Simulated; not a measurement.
Worked example: the barrier

An elementary step of C2H6FO (charge -1), closed shell ([CH₃F ([CH3][F]) + CH₃O ([CH3][O])]⁻ → [C₂H₆O ([CH3][O][CH3]) + F]⁻; bonds formed: C2–O3; bonds broken: F1–C2). “Start” is the structure reached by relaxing down from the saddle towards the reactants; PBE0-D4/def2-TZVPD structures. The saddle:

```csv
atom,x (Å),y (Å),z (Å)
F1,0.7424,2.7136,-0.4536
C2,0.1186,1.0772,-0.5188
O3,-0.5876,-0.7286,-0.6250
C4,-0.2333,-1.3780,0.5067
H5,-0.4708,1.2188,0.3721
H6,1.1051,0.6506,-0.4426
H7,-0.3265,1.2294,-1.4858
H8,-0.5979,-2.4277,0.5325
H9,-0.6239,-0.9080,1.4465
H10,0.8739,-1.4475,0.6680
```

Computed with an electronic-structure code (basis: def2-TZVPPD and def2-QZVPPD); correlated methods freeze the cores.

Energies in eV:

| quantity | saddle | start |
| --- | --- | --- |
| Hartree–Fock, triple zeta (X = 3) | -6899.34013 | -6900.16631 |
| Hartree–Fock, quadruple zeta (X = 4) | -6899.62553 | -6900.45988 |
| MP2 correlation, X = 3 | -24.53438 | -24.12327 |
| MP2 correlation, X = 4 | -26.28187 | -25.86827 |
| CCSD(T) correlation, X = 3 | -26.14606 | -25.74549 |

(1) Work out the barrier at the basis limit: extrapolate Hartree–Fock as E(X) = E∞ + A exp(−7.88 √X) and the MP2 correlation as E(X) = E∞ + B X^−2.97 (the exponents that Neese and Valeev fitted for def2-TZVPP and QZVPP, reused here for the diffuse sets), then add CCSD(T) − MP2 in triple zeta.

The T1 diagnostic stays at or below 0.019.

Answers

(1) Each step is linear, so take the differences first (saddle − start): Hartree–Fock 0.82618 (X = 3) and 0.83435 (X = 4); MP2 correlation -0.41111 and -0.41360; CCSD(T) correlation -0.40057.
Two points give E∞ = E(4) + w [E(4) − E(3)], with w = 1/(exp(7.88 (2 − √3)) − 1) = 0.1377 for Hartree–Fock and w = 1/((4/3)^2.97 − 1) = 0.7407 for the correlation.
Hartree–Fock: 0.83435 + 0.1377 × 0.00817 = 0.8355 eV.
MP2 correlation: -0.41360 + 0.7407 × (-0.00249) = -0.4154 eV.
CCSD(T) − MP2: -0.40057 − (-0.41111) = 0.0105 eV.
Sum: 0.8355 + (-0.4154) + 0.0105 = 0.4306 eV, or 9.93 kcal/mol. Plain CCSD(T) in triple zeta gives 0.4256 eV, so the larger basis shifts the result by 0.0050 eV.

Labels in which every atom is bracketed show which atoms are joined, not bond orders.

For scale, one of the runs: CCSD(T)/def2-TZVPPD, 256 basis functions, launched by `dft run in.yaml --threads 4 --pin off --events-out ev --progress --plain --max-ram 9574MiB`. The run took 2.1 min on 4 CPU threads of a Oxide Virtual Turin-like (shared host), with 6.2 GiB of host memory at its peak.
